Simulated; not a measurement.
Input file:

```yaml
crystal:
  periodic: [false, false, false]
  atoms:
    - {symbol: Si, position_ang: [0.300000, 0.000000, -0.107817]}
    - {symbol: C, position_ang: [0.000000, 0.000000, -0.157817]}
    - {symbol: H, position_ang: [0.000000, 0.000000, -1.366817]}
basis:
  gaussian: {orbitals: def2-SVP}
magnetization: {spin_polarized: false, initial_magnetization: 1}
hamiltonian: {pseudopotentials: {relativity: none}}
correlation: {method: fic_mrcisd_q_relaxed, electrons: outside_noble_gas, active_space: {window: {electrons: 1, orbitals: 3}}}
```

```sh
$ dft run in.yaml --threads 1 --pin off --events-out ev --progress --plain --max-ram 2393MiB
```

Problem. What does the program do with this input?

Solution. Converged. The input was made wrong on purpose (atoms on top of each other), so the run isn't a sound calculation of what was asked.
```
368 factors; integrals over basis functions are off by at most 1.5e-3 eV
mean field evaluation 1: about -7899.0629 eV, gradient 5.2e1 eV
mean field evaluation 2: about -7899.1248 eV, gradient 5.2e1 eV
mean field evaluation 4: about -7904.9236 eV, gradient 3.5e0 eV
mean field evaluation 8: about -7905.0172 eV, gradient 1.4e-1 eV
mean field evaluation 16: about -7904.9330 eV, gradient 1.8e0 eV
a density is far from that of the atoms, so the factors are made again for it
408 factors; integrals over basis functions are off by at most 7.2e-4 eV
mean field evaluation 32: about -7905.0172 eV, gradient 1.4e-1 eV
mean field -7905.01777624 eV, -290.5040450634 hartree, gradient 1.4e-6 eV, S^2 0.750000; 2 other end points of the search recorded, 0 dependent functions left out
reference -7905.01777624 eV, -290.5040450634 hartree; 11, 10 occupied and 26, 27 virtual orbitals, 408 factors
state -7905.01777624 eV, -290.5040450634 hartree
contracted CI cycle   1: correlation 0.00000000 eV, 0.0000000000 hartree, residual 2.02e1 eV
contracted CI cycle   2: correlation -4.60984195 eV, -0.1694085670 hartree, residual 2.32e0 eV
contracted CI cycle   3: correlation -4.69699832 eV, -0.1726115045 hartree, residual 5.67e-1 eV
contracted CI cycle   4: correlation -4.70205316 eV, -0.1727972666 hartree, residual 1.48e-1 eV
contracted CI cycle   5: correlation -4.70247164 eV, -0.1728126454 hartree, residual 4.64e-2 eV
contracted CI cycle   6: correlation -4.70250953 eV, -0.1728140378 hartree, residual 1.28e-2 eV
contracted CI cycle   7: correlation -4.70251235 eV, -0.1728141414 hartree, residual 3.55e-3 eV
contracted CI cycle   8: correlation -4.70251260 eV, -0.1728141507 hartree, residual 1.20e-3 eV
state -7905.01777624 eV, -290.5040450634 hartree; corrected -7910.05950088 eV, -290.6893250263 hartree
WARN: 2 active orbitals are nearly empty or full. The corrections depend on them more than the energy does, and are more stable in an active space without them
Total energy: -7910.05950088 eV, -290.6893250263 hartree
```

Time and hardware: the calculation behind this (3 atoms in its input) needed 0.99 s on one thread of Arm Neoverse V1. The host was shared with other jobs. The program was a development build.
